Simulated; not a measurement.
Born–Oppenheimer molecular dynamics of BClH6Si (9 atoms, charge 0, multiplicity 1). It starts at the highest image of a converged band, a first-order saddle point between two minima.

Level of theory: RKS r2SCAN/def2-SVP.

- ensemble: NVE (velocity Verlet)
- time step: 0.5 fs
- steps asked: 200
- starting velocities drawn for: 100 K
- seed: 10809

Frames 2.5 fs apart, positions in Å, forces in eV/Å.

Velocities at 50 fs (Å/ps):

```
B -1.25 -2.37 1.08
H 4.07 19.12 -4.51
Cl 0.26 0.16 -0.16
H 3.96 12.39 3.01
Si -0.57 -0.03 0.12
H 5.60 -1.97 3.91
H 7.41 -2.91 -7.59
H -2.74 -1.44 -0.57
H 2.04 -4.58 -3.67
```

```xyz
9
Properties=species:S:1:pos:R:3:forces:R:3 time_fs=50 energy_less_start_eV=0.044 T=52
B 0.253 0.476 0.021 -0.04 -0.25 0.11
H -0.295 -0.477 1.215 -0.06 0.00 0.14
Cl 1.651 -0.455 -0.616 -0.05 0.04 -0.11
H -0.866 0.205 -0.400 0.32 -0.03 0.06
Si 0.519 2.370 0.663 -0.61 -0.08 0.05
H 1.520 2.522 1.724 0.44 0.02 0.37
H 0.871 3.259 -0.451 0.21 0.22 -0.45
H -0.780 2.877 1.197 -0.09 0.04 0.12
H 0.196 -0.035 1.664 -0.11 0.04 -0.29
9
Properties=species:S:1:pos:R:3:forces:R:3 time_fs=52.5 energy_less_start_eV=0.036 T=61
B 0.250 0.470 0.024 0.52 0.11 0.31
H -0.293 -0.435 1.204 -0.55 -0.48 -0.19
Cl 1.652 -0.454 -0.617 -0.08 0.01 -0.11
H -0.852 0.233 -0.392 -0.18 -0.23 -0.13
Si 0.517 2.370 0.663 -0.14 0.18 0.04
H 1.544 2.517 1.742 0.04 -0.01 -0.02
H 0.895 3.256 -0.480 0.05 -0.05 -0.03
H -0.789 2.875 1.199 0.02 0.05 0.07
H 0.204 -0.040 1.651 0.32 0.42 0.07
9
Properties=species:S:1:pos:R:3:forces:R:3 time_fs=55 energy_less_start_eV=0.043 T=53
B 0.250 0.464 0.029 0.67 0.20 0.56
H -0.318 -0.417 1.185 -0.05 -0.11 0.19
Cl 1.652 -0.454 -0.617 -0.06 -0.02 -0.13
H -0.846 0.248 -0.392 -0.37 -0.28 -0.20
Si 0.515 2.370 0.663 0.30 0.40 0.02
H 1.570 2.512 1.758 -0.33 -0.03 -0.37
H 0.921 3.250 -0.511 -0.12 -0.28 0.36
H -0.796 2.875 1.205 0.14 0.04 0.01
H 0.225 -0.024 1.637 -0.19 0.07 -0.44
9
Properties=species:S:1:pos:R:3:forces:R:3 time_fs=57.5 energy_less_start_eV=0.026 T=72
B 0.253 0.459 0.037 0.11 0.08 0.52
H -0.347 -0.407 1.176 0.22 0.06 0.22
Cl 1.653 -0.453 -0.618 0.00 -0.05 -0.14
H -0.859 0.247 -0.402 0.05 -0.15 -0.03
Si 0.513 2.371 0.664 0.41 0.34 0.00
H 1.579 2.505 1.754 -0.38 -0.01 -0.39
H 0.941 3.229 -0.523 -0.18 -0.26 0.41
H -0.795 2.878 1.211 0.16 0.05 -0.02
H 0.236 -0.003 1.598 -0.40 -0.05 -0.56
9
Properties=species:S:1:pos:R:3:forces:R:3 time_fs=60 energy_less_start_eV=-0.012 T=113
B 0.257 0.455 0.048 -0.52 -0.03 0.25
H -0.367 -0.396 1.177 -0.15 -0.22 -0.22
Cl 1.653 -0.453 -0.619 0.06 -0.08 -0.12
H -0.870 0.238 -0.414 0.46 0.00 0.12
Si 0.512 2.373 0.664 0.16 -0.03 -0.03
H 1.567 2.497 1.729 -0.08 0.03 -0.06
H 0.951 3.194 -0.511 -0.10 0.00 0.08
H -0.785 2.885 1.217 0.07 0.09 -0.01
H 0.228 0.017 1.530 0.10 0.23 -0.01
9
Properties=species:S:1:pos:R:3:forces:R:3 time_fs=62.5 energy_less_start_eV=-0.007 T=109
B 0.258 0.450 0.060 -0.67 -0.14 0.13
H -0.393 -0.395 1.166 -0.03 -0.15 -0.39
Cl 1.653 -0.453 -0.621 0.13 -0.09 -0.10
H -0.855 0.228 -0.420 0.35 0.10 0.05
Si 0.512 2.375 0.665 -0.24 -0.45 -0.04
H 1.550 2.492 1.700 0.33 0.08 0.37
H 0.955 3.159 -0.496 0.04 0.32 -0.37
H -0.771 2.896 1.221 -0.06 0.12 0.01
H 0.223 0.049 1.460 0.16 0.22 0.35
9
Properties=species:S:1:pos:R:3:forces:R:3 time_fs=65 energy_less_start_eV=0.004 T=96
B 0.256 0.445 0.072 -0.33 -0.25 0.19
H -0.418 -0.402 1.133 0.54 0.26 -0.37
Cl 1.654 -0.453 -0.622 0.18 -0.07 -0.08
H -0.822 0.224 -0.424 -0.21 0.13 -0.19
Si 0.511 2.376 0.665 -0.27 -0.50 -0.05
H 1.551 2.491 1.692 0.39 0.08 0.43
H 0.961 3.141 -0.500 0.05 0.35 -0.44
H -0.760 2.915 1.226 -0.10 0.12 0.01
H 0.225 0.093 1.410 -0.25 -0.11 0.50
9
Properties=species:S:1:pos:R:3:forces:R:3 time_fs=67.5 energy_less_start_eV=-0.022 T=125
B 0.252 0.439 0.086 0.00 -0.23 0.10
H -0.414 -0.396 1.077 0.53 0.24 -0.32
Cl 1.655 -0.453 -0.624 0.18 -0.03 -0.03
H -0.800 0.227 -0.438 -0.53 0.16 -0.28
Si 0.509 2.375 0.665 0.17 -0.15 -0.08
H 1.574 2.494 1.707 0.02 0.03 0.05
H 0.969 3.142 -0.528 -0.10 0.08 -0.02
H -0.754 2.941 1.232 -0.02 0.05 -0.04
H 0.214 0.132 1.390 -0.25 -0.15 0.61
9
Properties=species:S:1:pos:R:3:forces:R:3 time_fs=70 energy_less_start_eV=-0.051 T=157
B 0.248 0.431 0.101 0.00 0.00 -0.25
H -0.381 -0.377 1.004 0.04 -0.23 -0.03
Cl 1.656 -0.453 -0.625 0.14 0.02 0.04
H -0.806 0.240 -0.466 -0.18 0.23 0.02
Si 0.508 2.375 0.665 0.54 0.21 -0.10
H 1.597 2.499 1.725 -0.34 -0.01 -0.32
H 0.971 3.149 -0.558 -0.22 -0.18 0.38
H -0.749 2.970 1.234 0.08 -0.03 -0.08
H 0.189 0.162 1.404 -0.07 0.00 0.34
9
Properties=species:S:1:pos:R:3:forces:R:3 time_fs=72.5 energy_less_start_eV=-0.017 T=119
B 0.243 0.423 0.114 0.02 0.41 -0.59
H -0.345 -0.372 0.931 -0.41 -0.69 0.59
Cl 1.658 -0.453 -0.627 0.10 0.08 0.11
H -0.823 0.267 -0.494 0.28 0.26 0.37
Si 0.508 2.375 0.665 0.55 0.29 -0.07
H 1.603 2.503 1.726 -0.38 -0.02 -0.39
H 0.961 3.145 -0.568 -0.20 -0.23 0.41
H -0.740 2.997 1.233 0.10 -0.09 -0.09
H 0.159 0.192 1.437 -0.06 0.00 -0.34
9
Properties=species:S:1:pos:R:3:forces:R:3 time_fs=75 energy_less_start_eV=-0.012 T=114
B 0.239 0.417 0.123 0.04 0.45 -0.55
H -0.332 -0.406 0.891 -0.43 -0.57 0.85
Cl 1.659 -0.453 -0.628 0.05 0.16 0.16
H -0.825 0.309 -0.500 0.34 0.22 0.37
Si 0.509 2.375 0.665 0.18 0.04 0.04
H 1.587 2.507 1.705 -0.07 0.01 -0.11
H 0.940 3.128 -0.554 -0.04 -0.07 0.04
H -0.725 3.019 1.225 0.01 -0.11 -0.05
H 0.125 0.222 1.451 -0.07 -0.14 -0.75
9
Properties=species:S:1:pos:R:3:forces:R:3 time_fs=77.5 energy_less_start_eV=-0.041 T=145
B 0.235 0.414 0.130 -0.01 -0.08 -0.32
H -0.342 -0.471 0.899 -0.03 0.21 0.44
Cl 1.661 -0.453 -0.630 -0.03 0.23 0.20
H -0.809 0.364 -0.487 -0.02 0.13 0.00
Si 0.510 2.376 0.665 -0.28 -0.33 0.15
H 1.567 2.512 1.679 0.37 0.06 0.29
H 0.917 3.108 -0.539 0.14 0.16 -0.45
H -0.710 3.035 1.215 -0.14 -0.09 0.02
H 0.087 0.242 1.424 0.00 -0.30 -0.34
```

Of the whole run (100 fs, mean temperature of the second half 103 K): The conserved energy stayed within 0.06 meV per atom of its start (net change 0.019 meV per atom), so the integration is sound. A run of 0.1 ps of so small a system gives no equilibrium averages. The orbitals stay closed-shell, which can raise the energy where a bond breaks towards radicals; this wasn't checked here.

Time of the run: 7.4 min on 2 threads of Arm Neoverse V1, with other jobs on the host, peak memory 0.15 GiB.
